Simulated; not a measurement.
System: diamond. Method: r²SCAN (plane waves, PAW).

A relaxed, unreconstructed slab of the bare (111) face, with one dangling bond per surface cell and run without spin polarisation, has 12 atoms, two equal faces of 5.489 Å² each and an energy of -3014.4366 eV. A bulk cell of 6 atoms with the same orientation and in-plane k mesh has -1509.3346 eV. Energies are extrapolated to zero smearing.

Numerical settings: plane-wave cutoff 500 eV, 12×12×1 k mesh (along the axes of the cell as run), gaussian smearing 0.02 eV, scalar-relativistic PAW data made under PBE.

Worked out: γ = (E_slab − N E_bulk per atom)/2A = [-3014.4366 − 12 × (-1509.3346/6)]/(2 × 5.489) = 0.3856 eV/Å². With 16.022 J/m² per eV/Å² this is 6.18 J/m², or 2.12 eV per surface cell and face.

The program is a quantum-chemistry and plane-wave code.
